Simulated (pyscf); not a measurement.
H₂O (SMILES O) + [F–Ta(F)(F)–F]• (SMILES [F][Ta]([F])([F])[F]) → HO–Ta(F)(F)(F)–F (SMILES [OH][Ta]([F])([F])([F])[F]) + H• (SMILES [H]), a substitution at O (doublet surface; H–O broken, O–Ta formed). Structures and frequencies: ωB97X-D3(BJ)/def2-SVP in PySCF. Energies in eV from the separated reactants.

Small-basis levels: PySCF, no dispersion term, spherical d functions. AM1 to PM7: differences of heats of formation from MOPAC, which are fitted to 298 K values and so differ in kind from electronic energies by zero-point and thermal terms. GFN2-xTB: tblite. Open shells are spin-unrestricted. 

```
level                       barrier  reaction energy
-----------------------  ----------  ---------------
MP2/6-31G*+LANL2DZ             0.83            -0.52
BP86/6-31G*+LANL2DZ            0.28            +0.16
B3LYP/LANL2DZ                  0.57            -0.02
B3LYP/6-31G*+LANL2DZ           0.58            +0.25
M06-2X/6-31G*+LANL2DZ    (withheld)            +0.44
B3LYP/6-311+G**+LANL2DZ        0.99            +0.69
GFN2-xTB                 (withheld)            +0.10
PM6                            0.57            +0.77
PM7                            0.61            +0.19
ωB97M-D3(BJ)/def2-TZVP   (withheld)            +0.39
```

Problem. Complete the blanks.

Solution. 
- M06-2X/6-31G*+LANL2DZ, barrier: 0.84
- GFN2-xTB, barrier: 0.89
- ωB97M-D3(BJ)/def2-TZVP, barrier: 0.82

Against the last row the barrier runs from -0.53 (BP86/6-31G*+LANL2DZ) to +0.17 eV (B3LYP/6-311+G**+LANL2DZ). At PM6 this geometry lies under one side, so the entry may be no barrier of that level: it is a single point on another level's saddle. ωB97M-D3(BJ)/def2-TZVP has limits of its own. On the reactant side the descent ends in an adduct with a O–Ta contact (not fully relaxed), 0.83 eV under the separated species and 1.46 eV under the saddle at ωB97X-D3(BJ)/def2-TZVP. What is counted as formed (O–Ta) is already present as a longer contact in the reactant adduct; forming that adduct is a step of its own. At the saddle there is also a short H–Ta contact that neither side keeps. At ωB97X-D3(BJ)/def2-TZVP the barrier from the zero used here is 0.62 eV. One saddle was located; it need not be the lowest between these sides. The angle at the attacked O is 61° (front-side attack). Open-shell species with a d-block atom are single-reference here; other states, and whether the spin sits on metal or ligand, were not checked. In the def2 sets elements past Kr carry core potentials, without spin-orbit coupling.
